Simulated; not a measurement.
## Structure relaxation of TlIn

All numbers below come from an electronic-structure code, DFT PBE, scalar-relativistic, plane waves, PAW. Cutoff 420 eV, Γ-centred k mesh, Gaussian smearing, no spin polarisation in the final step.

The start puts TlIn on the hexagonal BN structure type (P6_3/mmc, No. 194), with Tl in place of B, In in place of N, at a guessed volume.

```yaml
crystal:
  lattice:
    - [3.83744, 0.00000, 0.00000]
    - [-1.91872, 3.32332, 0.00000]
    - [0.00000, 0.00000, 10.20848]
  atoms:
    - { symbol: Tl, position: [0.33333, 0.66667, 0.25000] }
    - { symbol: Tl, position: [0.66667, 0.33333, 0.75000] }
    - { symbol: In, position: [0.33333, 0.66667, 0.75000] }
    - { symbol: In, position: [0.66667, 0.33333, 0.25000] }
```

Cell and atoms relax at zero pressure; the relaxation can't lower the symmetry of the start. After a coarse first stage the cell is made exact in the group found at 0.06 Å.

Formation energies are uncorrected and refer to the elements' standard structures at the same level.

Problem. Describe the relaxed structure.

Solution. It keeps P6_3/mmc (No. 194), but not the shape of the type it started on. Conventional cell: a = 5.261 Å, c = 6.362 Å. Around Tl lie 5 In at 3.04–3.18 Å; In has 5 Tl at 3.04–3.18 Å.

```xyz
4
Lattice="5.2609 0.0000 0.0000 -2.6304 4.5561 0.0000 0.0000 0.0000 6.3621" Properties=species:S:1:pos:R:3 pbc="T T T"
Tl    0.0000    3.0374    1.5905
Tl    2.6304    1.5187    4.7716
In    0.0000    3.0374    4.7716
In    2.6304    1.5187    1.5905
```

Problem. What are its volume, energy, density and gap?

Solution. The volume per atom is 38.12 Å³. The density is 6.95 g/cm³ and the energy over the elements is 0.22 eV/atom. The gap on the 12×12×8 mesh is 0 eV (a metal).

The final run used a 12×12×8 mesh on its 4-atom cell and 0.10 eV smearing. The k mesh leaves about 4 meV/atom of noise in metals. Spin–orbit coupling is left out. A structure relaxed within its symmetry needn't be a true minimum.

Cost: 4 runs of about 3.1 core-minutes in all, on Arm Neoverse V1 (shared hosts).